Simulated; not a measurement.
# CH3NOS: the cost of one run

Computed with an electronic-structure code, Gaussian basis. Level: the settings change from run to run.

## (1) The molecule

The geometry comes from an earlier relaxation with PBE0-D4 in a triple-zeta def2 set; it is a stationary point, not always the lowest conformer.

SMILES `NC(=O)S`, 7 atoms, charge 0, spin multiplicity 1.

Atoms are counted from 1 here; the program's logs count them from 0.

Bond lengths: N1–C2 1.357 Å, N1–H5 1.003 Å, N1–H6 1.007 Å, C2–O3 1.202 Å, C2–S4 1.794 Å, S4–H7 1.343 Å. Angles: C2–N1–H5 121.6°, C2–N1–H6 115.9°, H5–N1–H6 118.0°, N1–C2–O3 124.3°, N1–C2–S4 116.6°, O3–C2–S4 119.0°, C2–S4–H7 98.6°.

## (2) B97M-V/aug-cc-pVDZ

Options: multiplicity 3, a grid of angular degree 23, the search for lower states set to full.

Input file in.yaml:

```yaml
crystal:
  periodic: [false, false, false]
  atoms:
    - {symbol: N, position_ang: [0.044336, 0.800697, 0.403650]}
    - {symbol: C, position_ang: [-0.291492, -0.513246, 0.355267]}
    - {symbol: O, position_ang: [-0.898023, -1.090079, 1.217560]}
    - {symbol: S, position_ang: [0.248349, -1.428137, -1.089791]}
    - {symbol: H, position_ang: [0.337285, 1.298379, -0.415919]}
    - {symbol: H, position_ang: [-0.360226, 1.330671, 1.158223]}
    - {symbol: H, position_ang: [0.981071, -0.466386, -1.674690]}
basis:
  gaussian: {orbitals: aug-cc-pVDZ, final_grid: {core_spheres: 8, valence_spheres: 7, degree: 23}}
magnetization: {spin_polarized: true, initial_magnetization: 2}
hamiltonian: {xc: {name: B97M-V}}
scf: {lower_state_search: full}
output: {forces: true}
```

On the command line:

```bash
> dft run in.yaml --threads 2 --pin off --events-out ev --progress --plain --max-ram 4352MiB
```

What time and memory should one allow on 2 threads of Arm Neoverse V2, shared host?

About 73 s, with a peak of 0.34 GiB.
